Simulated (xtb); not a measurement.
1-Propynyl cation, CH₃–C≡C⁺ (C₃H₃, charge +1; not the more stable cyclopropenyl or propargyl isomer), run as a singlet, which need not be its ground state, at a GFN2-xTB geometry of the parent state (a state made from the parent by changing its charge).

The xtb input:
```
$ xtb mol.xyz --gfn 2 --chrg 1 --uhf 0 --json

# file mol.xyz
6

C      0.00175930    -0.00079138     0.33446282
C      0.00804284    -0.00361788     1.52903105
C     -0.00590540     0.00265640    -1.12268107
H      0.03996787     1.03022063    -1.47944750
H      0.85747672    -0.55120368    -1.48748952
H     -0.92082503    -0.46849982    -1.47793980
```

Estimate the partial charges in atom order that GFN2-xTB (xtb) returns for this input.

C1 0.14, C2 0.29, C3 -0.09, H4 0.22, H5 0.22, H6 0.22

Give the total energy at the level GFN2-xTB.

-7.2064 Eh

Estimate the HOMO-LUMO gap that GFN2-xTB returns for this input.

0.23 eV. The levels on both sides of this gap are fractionally occupied through xtb's electronic smearing, so the singlet isn't a clean closed shell.
